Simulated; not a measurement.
Saddle point of C₂H₅F₂, doublet (CH₂F ([CH2][F]) + CH₃F ([CH3][F]) → CH₂F ([CH2][F]) + CH₃F ([CH3][F]); bonds formed: H1–C4; bonds broken: H1–C2), PBE0-D4/def2-TZVP structure:

```
9
angstrom
H 0.0236 0.0070 0.0463
C -0.0304 -1.3280 0.2373
F 0.9557 -1.8580 -0.5321
C 0.0462 1.3324 -0.2076
F -1.2015 1.7903 0.0730
H 0.1610 -1.5018 1.2967
H -1.0145 -1.6445 -0.1096
H 0.7856 1.7689 0.4648
H 0.2742 1.4337 -1.2689
```

Energies are electronic, without zero-point energy. Barriers and step energies count from the start structure reached by relaxing down the imaginary mode; all methods use the PBE0-D4 structures, on which another method's saddle can fall below an end. Basis: def2-TZVPP, with def2-QZVPP for the basis limit; cores frozen in the correlated methods; orbitals are unrestricted. B3LYP uses VWN-RPA correlation. Extrapolation: Hartree–Fock as exp(−7.88 √X), correlation as X^−2.97.

| method | barrier (kcal/mol) | step energy (kcal/mol) |
| --- | --- | --- |
| SPW92 | 5.49 | 0.00 |
| PBE-D4 | ? | 0.00 |
| BLYP-D4 | 13.26 | 0.00 |
| r2SCAN-D4 | 14.76 | 0.00 |
| B97M-V | 16.29 | 0.00 |
| PBE0-D4 | 15.56 | 0.00 |
| B3LYP-D4 | 16.36 | 0.00 |
| r2SCAN0-D4 | 17.83 | 0.00 |
| BHLYP-D4 | 21.14 | 0.00 |
| CAM-B3LYP-D4 | 18.31 | 0.00 |
| wB97X-V | 18.30 | 0.00 |
| wB97M-V | ? | 0.00 |
| B2PLYP | 19.06 | 0.00 |
| PBE-QIDH | 19.55 | 0.00 |
| RPA on PBE | 20.60 | 0.00 |
| HF | 31.64 | 0.00 |
| MP2 | ? | 0.00 |
| CCSD | 22.28 | 0.00 |
| CCSD(T) | 20.60 | 0.00 |

(1) Fill in the withheld barriers. (To be estimated.)

No T1 diagnostic of these runs exceeds 0.015. ⟨S²⟩ of the unrestricted Hartree–Fock references: 0.76 to 0.79 (a pure state has 0.75).

Results:

(1) The calculation gives: PBE-D4 11.36; wB97M-V 19.31; MP2 22.09 kcal/mol. Each is the energy of the saddle less that of the start structure, by the same method.

For comparison, the barrier by CCSD(T) at an estimated basis limit (MP2 extrapolated from triple and quadruple zeta, plus CCSD(T) − MP2 in triple zeta) is 20.32 kcal/mol.

Labels in which every atom is bracketed show which atoms are joined, not bond orders.

For scale, one of the runs: CCSD(T)/def2-TZVPP, 194 basis functions, launched by `dft run in.yaml --threads 4 --pin off --events-out ev --progress --plain --max-ram 9574MiB`. Time: 3 min of wall clock on 4 CPU threads of a Oxide Virtual Turin-like; the host was shared. Peak host memory: 6.6 GiB.
